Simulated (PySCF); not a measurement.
Geometry:
```
atom   x (Å)   y (Å)   z (Å)
  N1   1.678   1.071  -0.361
  C2   0.834  -0.093  -0.542
  C3  -0.287  -0.094   0.504
  N4  -1.047   1.137   0.537
  C5  -1.222  -1.265   0.311
  F6  -1.834  -1.177  -0.924
  H7   2.281   1.220  -1.165
  H8   2.289   0.950   0.445
  H9   0.363  -0.037  -1.537
 H10   1.374  -1.064  -0.503
 H11   0.182  -0.241   1.498
 H12  -1.621   1.174  -0.306
 H13  -0.379   1.903   0.444
 H14  -0.680  -2.224   0.360
 H15  -2.008  -1.247   1.084
```

Geometry: PBE0-D3(BJ)/def2-SVP; GIAO shifts from PySCF, gas phase, non-relativistic, averaged over equivalent atoms.

At BP86/pcSseg-1 (147 basis functions, roughly 20 core-seconds):
```json
{"atoms": "N1", "δ (ppm)": "36.7"}
{"atoms": "N4", "δ (ppm)": "36.1"}
{"atoms": "C5", "δ (ppm)": "90.1"}
{"atoms": "C3", "δ (ppm)": "58.9"}
{"atoms": "C2", "δ (ppm)": "51.2"}
{"atoms": "F6", "δ (ppm)": "-285.5"}
{"atoms": "H15", "δ (ppm)": "4.95"}
{"atoms": "H14", "δ (ppm)": "4.48"}
{"atoms": "H10", "δ (ppm)": "3.15"}
{"atoms": "H9", "δ (ppm)": "2.38"}
{"atoms": "H11", "δ (ppm)": "2.12"}
{"atoms": "H12/H13", "δ (ppm)": "1.31"}
{"atoms": "H7/H8", "δ (ppm)": "0.30"}
```

Chemical shifts δ = σref − σ; NH3 for 15N (σ = 263.10 ppm); 13C (σ = 179.74 ppm), 1H (σ = 31.27 ppm) vs TMS; 19F (σ = 144.75 ppm) vs CFCl3, all at this level.

**Question.** Estimate the result of repeating the calculation with wB97X-D/pcSseg-1.

**Answer.** 
```json
{"atoms": "N1", "δ at wB97X-D/pcSseg-1": "29.2", "change": "-7.5"}
{"atoms": "N4", "δ at wB97X-D/pcSseg-1": "29.8", "change": "-6.3"}
{"atoms": "C5", "δ at wB97X-D/pcSseg-1": "86.9", "change": "-3.2"}
{"atoms": "C3", "δ at wB97X-D/pcSseg-1": "55.2", "change": "-3.7"}
{"atoms": "C2", "δ at wB97X-D/pcSseg-1": "48.7", "change": "-2.5"}
{"atoms": "F6", "δ at wB97X-D/pcSseg-1": "-257.9", "change": "+27.6"}
{"atoms": "H15", "δ at wB97X-D/pcSseg-1": "4.76", "change": "-0.19"}
{"atoms": "H14", "δ at wB97X-D/pcSseg-1": "4.26", "change": "-0.22"}
{"atoms": "H10", "δ at wB97X-D/pcSseg-1": "2.77", "change": "-0.38"}
{"atoms": "H9", "δ at wB97X-D/pcSseg-1": "2.36", "change": "-0.02"}
{"atoms": "H11", "δ at wB97X-D/pcSseg-1": "1.96", "change": "-0.16"}
{"atoms": "H12/H13", "δ at wB97X-D/pcSseg-1": "1.30", "change": "-0.01"}
{"atoms": "H7/H8", "δ at wB97X-D/pcSseg-1": "0.32", "change": "+0.02"}
```

δ = σ(ref) − σ, references computed at the same level: 15N (σ = 263.98 ppm) against NH3; TMS for 13C (σ = 184.54 ppm), 1H (σ = 31.38 ppm); 19F (σ = 187.16 ppm) vs CFCl3.

The largest change is at F6 (fluorine on an sp3 carbon). Cost: 147 basis functions, about 14 core-seconds. The order of the carbon signals is the same at both levels.

Unscaled 19F shifts against computed CFCl3 carry errors that often reach 10 to 50 ppm. Experimental scales use liquid or dissolved standards, which lie at an offset from isolated NH3 (liquid NH3: subtract about 20 ppm).
